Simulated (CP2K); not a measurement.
# PM3 run of SiPNH6 (SMILES [SiH3]NP)

Aim: the energy change on altering one bond length of SiPNH6 at PM3, from 2 runs. 

The calculation is run with CP2K 2026.2.

1 further run of the same task is left out (set aside as unsound or not needed).

## 1. The structure to begin with

The species is SiPNH6 (9 atoms), meant as a singlet with charge 0. SMILES: `[SiH3]NP`. Geometry: relaxed at GFN2-xTB. This is one conformer, not always the lowest.

Bond lengths: Si1–N2 1.739 Å, N2–P3 1.695 Å, Si1–H4 1.464 Å, Si1–H5 1.459 Å, Si1–H6 1.467 Å, N2–H7 1.007 Å, P3–H8 1.405 Å, P3–H9 1.408 Å. Some angles: Si1–N2–P3 127.6°, Si1–N2–H7 118.5°, P3–N2–H7 113.0°, N2–Si1–H4 107.2°, N2–Si1–H5 103.8°, N2–Si1–H6 110.0°, N2–P3–H8 97.3°, N2–P3–H9 98.7°, H4–Si1–H5 113.5°, H4–Si1–H6 109.6°.

## 2. Energy and forces at PM3

calc.inp

```
&GLOBAL
   PROJECT calc
   RUN_TYPE ENERGY_FORCE
   PRINT_LEVEL MEDIUM
&END GLOBAL

&FORCE_EVAL
   METHOD QS
   &DFT
      ! Quickstep
      &QS
         METHOD PM3
         EPS_DEFAULT 1.0E-10
         &SE
            &COULOMB
               CUTOFF [angstrom] 50
               RC_RANGE [angstrom] 0
            &END COULOMB
            &EXCHANGE
               CUTOFF [angstrom] 50
               RC_RANGE [angstrom] 0
            &END EXCHANGE
         &END SE
      &END QS
      ! cluster boundary conditions
      &POISSON
         PERIODIC NONE
         POISSON_SOLVER ANALYTIC
      &END POISSON
      ! self-consistent field
      &SCF
         SCF_GUESS ATOMIC
         EPS_SCF 1.0E-07
         MAX_SCF 100
         ADDED_MOS 2
         &DIAGONALIZATION
            ALGORITHM STANDARD
         &END DIAGONALIZATION
         &MIXING
            METHOD DIRECT_P_MIXING
            ALPHA 0.4
         &END MIXING
      &END SCF
      &PRINT
         &MOMENTS
            PERIODIC F
            REFERENCE COM
            MAX_MOMENT 1
         &END MOMENTS
         &MO ON
            ENERGIES T
            OCCUPATION_NUMBERS T
            NDIGITS 6
            &EACH
               QS_SCF 0
            &END EACH
            ADD_LAST NUMERIC
         &END MO
         &HIRSHFELD OFF
         &END HIRSHFELD
      &END PRINT
   &END DFT
   ! structure
   &SUBSYS
      &CELL
         ABC 19.2 19.6 20.1
         PERIODIC NONE
      &END CELL
      &COORD
         Si    -0.492690     0.683310    -0.847470
         N      0.832710    -0.097390    -0.035730
         P      0.766970    -1.076610     1.345990
         H     -1.458490    -0.359360    -1.198310
         H      0.129800     1.312360    -2.007050
         H     -1.125130     1.659300     0.046590
         H      1.771620     0.158900    -0.292710
         H     -0.247700    -1.942040     0.902750
         H     -0.177100    -0.338460     2.085940
      &END COORD
      &TOPOLOGY
         &CENTER_COORDINATES
         &END CENTER_COORDINATES
      &END TOPOLOGY
   &END SUBSYS
   ! extra output
   &PRINT
      &FORCES ON
      &END FORCES
   &END PRINT
&END FORCE_EVAL
```

Command:

```
$ OMP_NUM_THREADS=1 cp2k.psmp -i calc.inp -o calc.out
```

What it wrote:

```text
CP2K| version string:                                       CP2K version 2026.2
[...]
 GLOBAL| Method name                                                        CP2K
[...]
 GLOBAL| Run type                                                   ENERGY_FORCE
[...]
                             - Atoms:                                          9
[...]
                             - Spherical basis functions:                     18
[...]
 Number of electrons:                                                         20
[...]
     1 P_Mix/Diag. 0.40E+00    0.0     0.77580280       -12.3269593508 -1.23E+01
[...]
    21 DIIS/Diag.  0.35E-07    0.0     0.00000009       -16.4924707231 -4.62E-14
  *** SCF run converged in    21 steps ***
  Core-core repulsion energy [eV]:                            887.42546689791277
  Core Hamiltonian energy [eV]:                              -649.44618154172122
  Two-electron integral energy [eV]:                        -1373.52447389297004
  Electronic energy [eV]:                                   -1336.20841848820623
  Total energy [eV]:                                         -448.78295159029352
  Atomic reference energy [eV]:                               448.23463115509111
  Heat of formation [kcal/mol]:                               -12.64457062502058
[...]
 SE_DIPOLE| Moment [Debye]          0.19753889      -0.39060183       0.18239028
 SE_DIPOLE| Derivative [a.u.]       0.00000000       0.00000000       0.00000000
 ENERGY| Total FORCE_EVAL ( QS ) energy [hartree]            -16.492470723136861
 FORCES| Atomic forces [hartree/bohr]
 FORCES|   Atom     x               y               z               |f|
 FORCES|      1 -8.23563048E-04  6.91935843E-04  1.23384256E-04   1.08270725E-03
 FORCES|      2  3.71271877E-02  1.47780180E-02 -2.37071281E-02   4.64633814E-02
 FORCES|      3 -2.65830377E-02 -1.91830234E-02  2.87324772E-02   4.35913010E-02
 FORCES|      4 -9.25574256E-03 -3.83209529E-03 -5.67713975E-03   1.15144970E-02
 FORCES|      5 -3.20758455E-03  7.69176668E-03 -1.15558062E-02   1.42474043E-02
 FORCES|      6 -5.93620553E-03  7.70999950E-03  2.40079195E-03   1.00222967E-02
 FORCES|      7 -7.03608520E-03 -8.54991124E-04  1.25893388E-03   7.19877901E-03
 FORCES|      8  7.66620607E-03 -1.23666054E-03  6.22301965E-03   9.95118176E-03
 FORCES|      9  8.04882478E-03 -5.76494963E-03  2.20146716E-03   1.01422227E-02
 FORCES| Sum     1.11022302E-16  9.71445147E-17 -9.02056208E-17
 FORCES| Total atomic force                                       1.72916345E-16
[...]
```

Run time: 0.28 s. Hardware: 1 thread of Arm Neoverse V1, shared host.

## 3. The distorted shape, same level

mol.inp

```
&GLOBAL
  PROJECT_NAME mol
  RUN_TYPE ENERGY_FORCE
  PRINT_LEVEL MEDIUM
&END

&FORCE_EVAL
  METHOD QS
  &DFT
    &QS
      METHOD PM3
      EPS_DEFAULT 1.0E-10
      &SE
        &COULOMB
          CUTOFF [angstrom] 50
          RC_RANGE [angstrom] 0
        &END
        &EXCHANGE
          CUTOFF [angstrom] 50
          RC_RANGE [angstrom] 0
        &END
      &END
    &END
    &POISSON
      PERIODIC NONE
      POISSON_SOLVER ANALYTIC
    &END
    &SCF
      SCF_GUESS ATOMIC
      EPS_SCF 1.0E-07
      MAX_SCF 100
      ADDED_MOS 2
      &DIAGONALIZATION
        ALGORITHM STANDARD
      &END
      &MIXING
        METHOD DIRECT_P_MIXING
        ALPHA 0.4
      &END
    &END
    &PRINT
      &MOMENTS
        PERIODIC F
        REFERENCE COM
        MAX_MOMENT 1
      &END
      &MO ON
        ENERGIES T
        OCCUPATION_NUMBERS T
        NDIGITS 6
        &EACH
          QS_SCF 0
        &END
        ADD_LAST NUMERIC
      &END
      &HIRSHFELD OFF
      &END
    &END
  &END
  &SUBSYS
    &CELL
      ABC 19.3 19.6 20.1
      PERIODIC NONE
    &END
    &COORD
      Si    -0.396107     0.787580    -0.812385
      N      0.929293     0.006880    -0.000645
      P      0.863553    -0.972340     1.381075
      H     -1.458490    -0.359360    -1.198310
      H      0.226383     1.416630    -1.971965
      H     -1.028547     1.763570     0.081675
      H      1.868203     0.263170    -0.257625
      H     -0.151117    -1.837770     0.937835
      H     -0.080517    -0.234190     2.121025
    &END
    &TOPOLOGY
      &CENTER_COORDINATES
      &END
    &END
  &END
  &PRINT
    &FORCES ON
    &END
  &END
&END
```

Command:

```
$ OMP_NUM_THREADS=1 cp2k.psmp -i mol.inp -o mol.out
```

What it wrote:

```text
CP2K| version string:                                       CP2K version 2026.2
[...]
 GLOBAL| Method name                                                        CP2K
[...]
 GLOBAL| Run type                                                   ENERGY_FORCE
[...]
                             - Atoms:                                          9
[...]
                             - Spherical basis functions:                     18
[...]
 Number of electrons:                                                         20
[...]
     1 P_Mix/Diag. 0.40E+00    0.0     0.77486217       -12.3469129735 -1.23E+01
[...]
    21 DIIS/Diag.  0.31E-07    0.0     0.00000008       -16.4899309382 -4.62E-14
  *** SCF run converged in    21 steps ***
  Core-core repulsion energy [eV]:                            884.07428199550839
  Core Hamiltonian energy [eV]:                              -649.30459829892368
  Two-electron integral energy [eV]:                        -1366.96704844795727
  Electronic energy [eV]:                                   -1332.78812252290231
  Total energy [eV]:                                         -448.71384052739381
  Atomic reference energy [eV]:                               448.23463115509111
  Heat of formation [kcal/mol]:                               -11.05083152703646
[...]
 SE_DIPOLE| Moment [Debye]          0.16977488      -0.38831391       0.15833762
 SE_DIPOLE| Derivative [a.u.]       0.00000000       0.00000000       0.00000000
 ENERGY| Total FORCE_EVAL ( QS ) energy [hartree]            -16.489930938197432
 FORCES| Atomic forces [hartree/bohr]
 FORCES|   Atom     x               y               z               |f|
 FORCES|      1 -2.42886679E-02 -2.47646856E-02 -8.52601578E-03   3.57200502E-02
 FORCES|      2  3.49230877E-02  1.48278498E-02 -2.45457978E-02   4.51883101E-02
 FORCES|      3 -2.65404438E-02 -1.92809647E-02  2.88318092E-02   4.36740653E-02
 FORCES|      4  1.73863469E-02  2.33496705E-02  4.43648198E-03   2.94478275E-02
 FORCES|      5 -3.81403118E-03  7.01780640E-03 -1.15246930E-02   1.40219467E-02
 FORCES|      6 -6.35849846E-03  6.78947802E-03  1.96969301E-03   9.50827035E-03
 FORCES|      7 -6.98198467E-03 -9.68323450E-04  1.06742182E-03   7.12917594E-03
 FORCES|      8  7.61843468E-03 -1.22593633E-03  6.13854125E-03   9.86028172E-03
 FORCES|      9  8.05575675E-03 -5.74489465E-03  2.15255929E-03   1.01258354E-02
 FORCES| Sum    -2.98372438E-16  1.38777878E-17  1.11022302E-16
 FORCES| Total atomic force                                       3.18660723E-16
[...]
```

It took 0.28 s on 1 thread of Arm Neoverse V1, shared host.

## 4. Summary of results

At PM3:

| quantity | value |
| --- | --- |
| first shape: total energy | -16.49247 Eh |
| first shape: dipole moment | 0.47 D |
| first shape: HOMO energy | -8.72 eV |
| first shape: LUMO energy | 0.21 eV |
| first shape: HOMO–LUMO gap | 8.93 eV |
| first shape: heat of formation at this unrelaxed shape | -12.6 kcal/mol |
| first shape: largest force on an atom | 2.389 eV/Å |
| distorted shape: total energy | -16.48993 Eh |
| distorted shape: dipole moment | 0.45 D |
| distorted shape: HOMO energy | -8.73 eV |
| distorted shape: LUMO energy | 0.19 eV |
| distorted shape: HOMO–LUMO gap | 8.92 eV |
| distorted shape: heat of formation at this unrelaxed shape | -11.1 kcal/mol |
| distorted shape: largest force on an atom | 2.324 eV/Å |
| energy change with the Si1–H4 bond stretched from 1.464 to 1.610 Å | 0.069 eV |

With the Si1–H4 bond stretched from 1.464 to 1.610 Å the energy rises by 0.07 eV (1.6 kcal/mol). The first shape isn't relaxed at this level, so the change isn't measured from a minimum. The largest force (first shape) is 2.39 eV/Å: the shape isn't a stationary point for this species at this level.
